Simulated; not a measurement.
A run for the program: R-PBE/def2-TZVPPD on H2S (SMILES S). Files ending in .json are basis or fitting sets from the Basis Set Exchange.

Input:
```yaml
crystal:
  periodic: [false, false, false]
  atoms:
    - {symbol: S, position_ang: [0.50697014, -0.18187352, -0.86164302]}
    - {symbol: H, position_ang: [0.38928504, 0.06576997, 0.45635031]}
    - {symbol: H, position_ang: [0.82500026, 1.09216337, -1.13977519]}
basis:
  gaussian:
    orbitals: def2-TZVPPD.json
hamiltonian:
  xc: {name: PBE}
scf: {lower_state_search: off}
```

The head of its log:

```
WARN dft: RAYON_NUM_THREADS=1 ignored (pool sized by the plan → 1); use --threads N
Functional definition: PBE
these checks for a lower state are left out or cut short: stability, starts, cluster_reference, orbital_swaps, neighbouring_geometries, increment
integrals: 0.01 GiB planned
436 factors; their error is unknown
mean field: 0.15 GiB planned
mean field evaluation 1: about -10862.7990 eV, gradient 1.6e1 eV
mean field evaluation 2: about -10862.7212 eV, gradient 1.9e1 eV
```

**Question.** What total energy does the run end on?

**Answer.** -399.2293 hartree.
